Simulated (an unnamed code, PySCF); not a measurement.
Gas-phase reaction (SMILES): C=CCC#N + 7 [H][H] (H2) -> 4 C (CH4) + N (NH3); energy of full hydrogenation.

Each molecule is optimised on its own at B3LYP-D3(BJ)/def2-TZVP (unnamed code), one conformer each, not searched for the lowest. Correlated levels leave the core frozen unless marked. Spin-orbit coupling is left out. Non-relativistic. CBS marks a two-point X^-3 extrapolation of the correlation energy; Hartree-Fock from the larger set. The bracket is a focal-point correction in the basis named. Thermal terms are rigid-rotor harmonic-oscillator values from B3LYP-D3(BJ) frequencies (PySCF) at 298.15 K and 1 atm. 1 Eh = 627.5095 kcal/mol.

```json
[
 {"species": "C=CCC#N", "E, RI-MP2/CBS(aug-cc-pVTZ,aug-cc-pVQZ)+[CCSD(T)-MP2]/aug-cc-pVTZ (unnamed code) (Eh)": "-209.87699", "E, PBE/def2-TZVPD (unnamed code) (Eh)": "-209.94734", "H - E (Eh)": "0.08543", "G - E (Eh)": "0.05054"},
 {"species": "[H][H] (H2)", "E, RI-MP2/CBS(aug-cc-pVTZ,aug-cc-pVQZ)+[CCSD(T)-MP2]/aug-cc-pVTZ (unnamed code) (Eh)": "-1.17524", "E, PBE/def2-TZVPD (unnamed code) (Eh)": "-1.16589", "H - E (Eh)": "0.01336", "G - E (Eh)": "-0.00144"},
 {"species": "C (CH4)", "E, RI-MP2/CBS(aug-cc-pVTZ,aug-cc-pVQZ)+[CCSD(T)-MP2]/aug-cc-pVTZ (unnamed code) (Eh)": "-40.46129", "E, PBE/def2-TZVPD (unnamed code) (Eh)": "-40.46301", "H - E (Eh)": "0.04840", "G - E (Eh)": "0.02728"},
 {"species": "N (NH3)", "E, RI-MP2/CBS(aug-cc-pVTZ,aug-cc-pVQZ)+[CCSD(T)-MP2]/aug-cc-pVTZ (unnamed code) (Eh)": "-56.50756", "E, PBE/def2-TZVPD (unnamed code) (Eh)": "-56.51037", "H - E (Eh)": "0.03799", "G - E (Eh)": "0.01614"}
]
```

### Question
Work out ΔE and ΔH, ΔG, ΔS and the equilibrium constant at 298.15 K at the first level, then ΔH at the second.

### Answer

1. ΔE = [4×(-40.46129) + (-56.50756)] - [(-209.87699) + 7×(-1.17524)] = -0.24905 Eh = -156.3 kcal/mol at RI-MP2/CBS(aug-cc-pVTZ,aug-cc-pVQZ)+[CCSD(T)-MP2]/aug-cc-pVTZ.
2. The terms H - E add up to 0.05264 Eh, so ΔH = (-0.24905 + (0.05264))×627.5095 = -123.2 kcal/mol.
3. The terms G - E add up to 0.08480 Eh, so ΔG = -103.1 kcal/mol, and ΔS = (0.05264 - (0.08480))×627509.5/298.15 = -67.7 cal/(mol K).
4. log10 K = -ΔG/(RT ln 10) = 75.6, with RT ln 10 = 1.3642 kcal/mol.
5. With ΔH and ΔS taken as constant, ΔG changes sign near ΔH/ΔS = 1820 K, a rough figure that leaves out heat capacities.
6. At PBE/def2-TZVPD the same steps give ΔE = -159.3 and ΔH = -126.3 kcal/mol, a shift of -3.1 from the first level.
7. Tabulated enthalpies of formation (C=CCC#N 38.2 kcal/mol, CRC Handbook; [H][H] (H2) 0.0 kcal/mol, zero by definition; C (CH4) -17.8 kcal/mol, ATcT 1.112; N (NH3) -10.9 kcal/mol, ATcT 1.112) give ΔH = -120.3, so the errors are -2.9 and -6.0 kcal/mol; the tables hold anharmonic motion, scalar relativity, and any other conformers, which both levels lack, and core correlation, which the frozen-core level lacks. G2/97 and CRC values are older and not checked against later work.
